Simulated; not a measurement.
`O=CNCF` at its PBE0-D4/def2-TZVP geometry, where that method's forces vanish. The species carries charge 0 and has multiplicity 1.

```xyz
9

O     1.9816    0.0195   -0.2405
C     1.1679   -0.5637    0.4265
N    -0.1712   -0.2974    0.4379
C    -0.7678    0.6325   -0.4443
F    -1.2620    0.0053   -1.5743
H     1.4352   -1.3751    1.1282
H    -0.7649   -0.8979    0.9854
H    -0.0081    1.3475   -0.7582
H    -1.6107    1.1292    0.0393
```

Question: What forces (eV/Å) does ωB97M-V/def2-TZVPP give on these atoms? (Estimate.)

Answer: the program gave:
```
O1   0.057  0.055 -0.067
C2   0.131 -0.197  0.149
N3  -0.167 -0.128  0.153
C4   0.016  0.370  0.074
F5  -0.066 -0.112 -0.177
H6  -0.003  0.084 -0.080
H7   0.040  0.034 -0.029
H8  -0.086 -0.059  0.026
H9   0.079 -0.047 -0.050
```

Wall-clock times of runs on this molecule (9 atoms): PBE0-D4/def2-TZVPP single point, 2.7 s; PBE0-D4/def2-TZVP vibrational analysis, 2 min. They ran on 2 threads of AMD EPYC 7B13. The hosts were shared, so the times are rough. The program was a development build.
